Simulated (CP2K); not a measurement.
**BF2 (SMILES F[B]F) at U-revPBE-D3(BJ)/TZV2P-MOLOPT-PBE-GTH (core potential)**

What is the energy change on altering one bond length of BF2 at U-revPBE-D3(BJ)/TZV2P-MOLOPT-PBE-GTH (core potential)? 

Program for the calculation: CP2K 2026.2.

2 further runs of the same task are left out: 2 set aside as unsound or not needed.

## Step 1: Starting point

BF2 has 3 atoms, charge 0, and is taken as a doublet. As SMILES, `F[B]F`. Geometry: relaxed at PBE0-D4/def2-TZVP.

Bond lengths: F1–B2 1.306 Å, B2–F3 1.306 Å. Angles: F1–B2–F3 121.1°.

## Step 2: The energy at U-revPBE-D3(BJ)/TZV2P-MOLOPT-PBE-GTH (core potential)

Input file molecule.xyz:

```xyz
3

F      0.513100    -1.044300     0.160000
B      0.279000     0.240500     0.181300
F     -0.802900     0.738900    -0.354600
```

Input file job.inp:

```
&GLOBAL
   PROJECT_NAME job
   RUN_TYPE ENERGY
   PRINT_LEVEL MEDIUM
&END

&FORCE_EVAL
   METHOD QS
   &DFT
      BASIS_SET_FILE_NAME BASIS_MOLOPT_UZH
      POTENTIAL_FILE_NAME POTENTIAL_UZH
      MULTIPLICITY 2
      LSD T
      &QS
         METHOD GPW
         EPS_DEFAULT 1.0E-10
      &END
      &MGRID
         CUTOFF 400
         REL_CUTOFF 50
         NGRIDS 4
      &END
      &POISSON
         PERIODIC NONE
         POISSON_SOLVER MULTIPOLE
      &END
      &SCF
         SCF_GUESS ATOMIC
         EPS_SCF 1.0E-06
         MAX_SCF 30
         &OT
            MINIMIZER DIIS
            PRECONDITIONER FULL_SINGLE_INVERSE
         &END
         &OUTER_SCF
            EPS_SCF 1.0E-06
            MAX_SCF 10
         &END
      &END
      &XC
         &XC_FUNCTIONAL
            &PBE
               PARAMETRIZATION REVPBE
            &END
         &END
         &VDW_POTENTIAL
            POTENTIAL_TYPE PAIR_POTENTIAL
            &PAIR_POTENTIAL
               TYPE DFTD3(BJ)
               PARAMETER_FILE_NAME dftd3.dat
               REFERENCE_FUNCTIONAL revPBE
               R_CUTOFF 15
            &END
         &END
      &END
      &PRINT
         &MOMENTS
            PERIODIC F
            REFERENCE COM
            MAX_MOMENT 1
         &END
         &MO_CUBES
            NLUMO 1
            NHOMO -1
            WRITE_CUBE F
         &END
         &HIRSHFELD OFF
         &END
      &END
   &END
   &SUBSYS
      &CELL
         ABC 8.3 8.8 7.5
         PERIODIC NONE
      &END
      &TOPOLOGY
         COORD_FILE_NAME molecule.xyz
         COORD_FILE_FORMAT XYZ
         &CENTER_COORDINATES
         &END
      &END
      &KIND F
         BASIS_SET TZV2P-MOLOPT-PBE-GTH-q7
         POTENTIAL GTH-PBE-q7
      &END
      &KIND B
         BASIS_SET TZV2P-MOLOPT-PBE-GTH-q3
         POTENTIAL GTH-PBE-q3
      &END
   &END
&END
```

On the command line:

```console
OMP_NUM_THREADS=1 cp2k.psmp -i job.inp -o job.out
```

The log of the run:

```text
CP2K| version string:                                       CP2K version 2026.2
[...]
 GLOBAL| Method name                                                        CP2K
[...]
 GLOBAL| Run type                                                         ENERGY
[...]
 DFT| Spin unrestricted (spin-polarized) Kohn-Sham calculation               UKS
 DFT| Multiplicity                                                             2
[...]
 DFT| Charge                                                                   0
[...]
 FUNCTIONAL| PBE:
[...]
 QS| Method:                                                                 GPW
[...]
 QS| Density cutoff [a.u.]:                                                200.0
[...]
 QS| Relative density cutoff [a.u.]:                                        25.0
[...]
                             - Atoms:                                          3
[...]
                             - Spherical basis functions:                     87
[...]
 Number of electrons:                                                          9
[...]
     1 OT DIIS     0.80E-01    1.0     0.09647278       -49.6737368722 -4.97E+01
[...]
     5 OT DIIS     0.80E-01    1.0     0.00000088       -51.3874294838 -9.67E-10
  *** SCF run converged in     5 steps ***
[...]
  Overlap energy of the core charge distribution:               0.00000274986738
  Self energy of the core charge distribution:               -134.76096118784298
  Core Hamiltonian energy:                                     38.34787741742672
  Hartree energy:                                              55.46355888918824
  Exchange-correlation energy:                                -10.43592159462215
  Dispersion energy:                                           -0.00198575783217
  Total energy:                                               -51.38742948381497
[...]
                     Mulliken Population Analysis
 #  Atom  Element  Kind  Atomic population (alpha,beta) Net charge  Spin moment
       1     F        1         3.636239     3.627899    -0.264138     0.008340
       2     B        2         1.727448     0.744183     0.528370     0.983265
       3     F        1         3.636313     3.627918    -0.264232     0.008395
 # Total charge and spin        9.000000     8.000000    -0.000000     1.000000
[...]
  Dipole moment [Debye]
    X=  0.1310032E+00 Y=  0.1250329E+00 Z=  0.8419970E-01  Total=      0.1997114
[...]
 HOMO - LUMO gap [eV] :    7.709503
 ENERGY| Total FORCE_EVAL ( QS ) energy [hartree]            -51.387429483814969
[...]
```

Wall time 38 s (1 thread of Arm Neoverse V1, shared host); peak memory 0.62 GiB.

## Step 3: The distorted shape at the same level

Input file molecule.inp:

```
&FORCE_EVAL
  METHOD Quickstep
  &DFT
    BASIS_SET_FILE_NAME BASIS_MOLOPT_UZH
    POTENTIAL_FILE_NAME POTENTIAL_UZH
    MULTIPLICITY 2
    UNRESTRICTED_KOHN_SHAM T
    &QS
      METHOD GPW
      EPS_DEFAULT 1.0E-10
    &END QS
    &MGRID
      CUTOFF 400
      REL_CUTOFF 50
      NGRIDS 4
    &END MGRID
    &POISSON
      PERIODIC NONE
      POISSON_SOLVER MULTIPOLE
    &END POISSON
    &SCF
      SCF_GUESS ATOMIC
      EPS_SCF 1.0E-06
      MAX_SCF 50
      &OT
        MINIMIZER DIIS
        PRECONDITIONER FULL_ALL
      &END OT
      &OUTER_SCF
        EPS_SCF 1.0E-06
        MAX_SCF 8
      &END OUTER_SCF
    &END SCF
    &XC
      &XC_FUNCTIONAL
        &PBE
          PARAMETRIZATION REVPBE
        &END PBE
      &END XC_FUNCTIONAL
      &VDW_POTENTIAL
        POTENTIAL_TYPE PAIR_POTENTIAL
        &PAIR_POTENTIAL
          TYPE DFTD3(BJ)
          PARAMETER_FILE_NAME dftd3.dat
          REFERENCE_FUNCTIONAL revPBE
          R_CUTOFF 15
        &END PAIR_POTENTIAL
      &END VDW_POTENTIAL
    &END XC
    &PRINT
      &MOMENTS
        PERIODIC F
        REFERENCE COM
        MAX_MOMENT 1
      &END MOMENTS
      &MO_CUBES
        NLUMO 3
        NHOMO -1
        WRITE_CUBE F
      &END MO_CUBES
      &HIRSHFELD OFF
      &END HIRSHFELD
    &END PRINT
  &END DFT
  &SUBSYS
    &CELL
      ABC 8.4 9.2 7.5
      PERIODIC NONE
    &END CELL
    &COORD
      F      0.583336    -1.429774     0.153609
      B      0.279000     0.240500     0.181300
      F     -0.802900     0.738900    -0.354600
    &END COORD
    &TOPOLOGY
      &CENTER_COORDINATES
      &END CENTER_COORDINATES
    &END TOPOLOGY
    &KIND F
      BASIS_SET TZV2P-MOLOPT-PBE-GTH-q7
      POTENTIAL GTH-PBE-q7
    &END KIND
    &KIND B
      BASIS_SET TZV2P-MOLOPT-PBE-GTH-q3
      POTENTIAL GTH-PBE-q3
    &END KIND
  &END SUBSYS
&END FORCE_EVAL
&GLOBAL
  PROJECT molecule
  RUN_TYPE ENERGY
  PRINT_LEVEL MEDIUM
&END GLOBAL
```

On the command line:

```console
OMP_NUM_THREADS=1 cp2k.psmp molecule.inp > molecule.out
```

The log of the run (excerpt; [...] marks lines left out):

```text
CP2K| version string:                                       CP2K version 2026.2
[...]
 GLOBAL| Method name                                                        CP2K
[...]
 GLOBAL| Run type                                                         ENERGY
[...]
 DFT| Spin unrestricted (spin-polarized) Kohn-Sham calculation               UKS
 DFT| Multiplicity                                                             2
[...]
 DFT| Charge                                                                   0
[...]
 FUNCTIONAL| PBE:
[...]
 QS| Method:                                                                 GPW
[...]
 QS| Density cutoff [a.u.]:                                                200.0
[...]
 QS| Relative density cutoff [a.u.]:                                        25.0
[...]
                             - Atoms:                                          3
[...]
                             - Spherical basis functions:                     87
[...]
 Number of electrons:                                                          9
[...]
     1 OT DIIS     0.15E+00    1.2     0.10747094       -49.5759411266 -4.96E+01
[...]
    32 OT DIIS     0.15E+00    1.3     0.00000095       -51.3392781205 -1.03E-09
  *** SCF run converged in    32 steps ***
[...]
  Overlap energy of the core charge distribution:               0.00000137421921
  Self energy of the core charge distribution:               -134.76096118784298
  Core Hamiltonian energy:                                     37.86198298083352
  Hartree energy:                                              55.86625016328689
  Exchange-correlation energy:                                -10.30462269020638
  Dispersion energy:                                           -0.00192876074443
  Total energy:                                               -51.33927812045417
[...]
                     Mulliken Population Analysis
 #  Atom  Element  Kind  Atomic population (alpha,beta) Net charge  Spin moment
       1     F        1         3.730236     3.639779    -0.370014     0.090457
       2     B        2         1.622766     0.739263     0.637971     0.883503
       3     F        1         3.646998     3.620958    -0.267956     0.026040
[...]
  Dipole moment [Debye]
    X= -0.3750828E+00 Y=  0.1965401E+01 Z=  0.2249908E-01  Total=      2.0009982
[...]
 HOMO - LUMO gap [eV] :    4.824007
 ENERGY| Total FORCE_EVAL ( QS ) energy [hartree]            -51.339278120454168
[...]
```

Run time: 44 s. Hardware: 1 thread of Arm Neoverse V1, shared host; peak memory 0.71 GiB.

## Step 4: Outcome

At U-revPBE-D3(BJ)/TZV2P-MOLOPT-PBE-GTH (core potential):

| quantity | value |
| --- | --- |
| first shape: total energy | -51.38743 Eh |
| first shape: dipole moment | 0.20 D |
| first shape: HOMO energy (highest over α and β) | -5.81 eV |
| first shape: LUMO energy (lowest over α and β) | -2.74 eV |
| first shape: dispersion energy | -5.21 kJ/mol |
| first shape: ⟨S²⟩ | 0.753 |
| distorted shape: total energy | -51.33928 Eh |
| distorted shape: dipole moment | 2.00 D |
| distorted shape: HOMO energy (highest over α and β) | -6.96 eV |
| distorted shape: LUMO energy (lowest over α and β) | -4.05 eV |
| distorted shape: dispersion energy | -5.06 kJ/mol |
| distorted shape: ⟨S²⟩ | 0.754 |
| energy change with the F1–B2 bond stretched from 1.306 to 1.698 Å | 1.310 eV |

**Reading.** With the F1–B2 bond stretched from 1.306 to 1.698 Å the energy rises by 1.31 eV (126 kJ/mol). The first shape isn't relaxed at this level, so the change isn't measured from a minimum.
